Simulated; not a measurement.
## Which is lower?

The two ends of one reaction step of CHF3, singlet (PBE0-D4/def2-TZVP).

A:

C1  (0.221, -0.425, -0.409)
F2  (-0.057, -1.678, -0.441)
F3  (1.040, -0.211, -1.374)
H4  (-0.437, 0.840, 0.806)
F5  (-0.767, 1.475, 1.418)
(Å)

B:

C1  (-0.051, 0.024, -0.021)
F2  (-0.194, -1.291, 0.122)
F3  (0.959, 0.251, -0.859)
H4  (-0.972, 0.468, -0.406)
F5  (0.257, 0.548, 1.164)
(Å)

Basis: def2-TZVPP; cores frozen in the correlated methods. B3LYP uses VWN-RPA correlation.

Problem. Which structure is lower at CCSD(T), and by how much? (An estimate is asked for; the value comes from the calculation.)

Solution. By the calculation: B, by 2.303 eV (electronic energy, against the other). By their contacts, A is a complex of CF₂ + HF and B is CHF₃ ([F][CH]([F])[F]).

All methods give the same order:

```
      method  E(B) − E(A) (eV)
       SPW92            -2.671
      PBE-D4            -2.318
     BLYP-D4            -2.130
   r2SCAN-D4            -2.491
      B97M-V            -2.389
     PBE0-D4            -2.479
    B3LYP-D4            -2.297
  r2SCAN0-D4            -2.571
    BHLYP-D4            -2.453
CAM-B3LYP-D4            -2.400
     wB97X-V            -2.407
     wB97M-V            -2.305
      B2PLYP            -2.321
    PBE-QIDH            -2.537
  RPA on PBE            -2.188
          HF            -2.342
         MP2            -2.422
        CCSD            -2.341
     CCSD(T)            -2.303
```

No T1 diagnostic of these runs exceeds 0.016.

Labels in which every atom is bracketed show which atoms are joined, not bond orders.

For scale, one of the runs: CCSD(T)/def2-TZVPP, 138 basis functions, launched by `dft run in.yaml --threads 2 --pin off --events-out ev --progress --plain --max-ram 4352MiB`. Hardware: 2 CPU threads, shared host. Wall time 19 s; peak host memory 0.9 GiB.
